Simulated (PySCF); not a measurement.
Species: cyclo[24]carbon `C1#CC#CC#CC#CC#CC#CC#CC#CC#CC#CC#CC#C1`, charge 0, multiplicity 1, gas phase. Level: CAM-B3LYP-D3(BJ)/def2-SVP (PySCF). The geometry has D12h symmetry (within 0.05 Å) and had no frequency check at the DFT level, so a distortion to lower symmetry isn't ruled out. 1 Ha = 27.2114 eV.

| state (all at the geometry of the parent) | total energy (Ha) |
|---|---|
| parent, N electrons | -912.62303 |
| N − 1 electrons | -912.33319 |
| N + 1 electrons | -912.71313 |

The lowest singlet excitation (Tamm–Dancoff, same level and geometry) is 2.08 eV; the HOMO lies at -7.42 eV against the vacuum level. Excitations are Tamm–Dancoff values on a coarser integration grid. The basis has no diffuse functions, so Rydberg states are missing or too high.

**Question.** Work out the vertical ionisation energy, the vertical electron affinity and the fundamental gap. How much is the lowest singlet exciton bound, and how far is −ε(HOMO) from the ionisation energy?

**Answer.** IE = E(N − 1) − E(N) = 0.28984 Ha = 7.89 eV. EA = E(N) − E(N + 1) = 0.09010 Ha = 2.45 eV. Both are measured against an electron at rest far away. Fundamental gap IE − EA = 5.44 eV. The basis has no diffuse functions, which puts the anion too high, so the affinity is too small and the gap too large. Exciton binding = fundamental gap − S1 = 5.44 − 2.08 = 3.36 eV for the lone molecule; screening in a film lowers it. IE − (−ε(HOMO)) = 7.89 − 7.42 = 0.47 eV, which is zero for the exact functional.
